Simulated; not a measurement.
Input:

Input:
```yaml
crystal:
  periodic: [false, false, false]
  atoms:
    - {symbol: C, position_ang: [-0.52121597, 0.09785177, 0.02418323]}
    - {symbol: O, position_ang: [0.77519218, -0.14553262, -0.03596714]}
    - {symbol: H, position_ang: [-1.01292923, 0.00621803, 1.05553155]}
    - {symbol: H, position_ang: [-0.86240922, 1.14299440, -0.30004212]}
    - {symbol: H, position_ang: [-1.19890323, -0.57206207, -0.61285166]}
basis:
  gaussian:
    orbitals: def2-TZVPD
hamiltonian:
  xc: {name: CAM-B3LYP}
total_charge: -1
output: {forces: true}
```

Task: Which total energy does the run end on?

Result: -115.10554 Eh (CAM-B3LYP/def2-TZVPD). The basis has 104 functions.
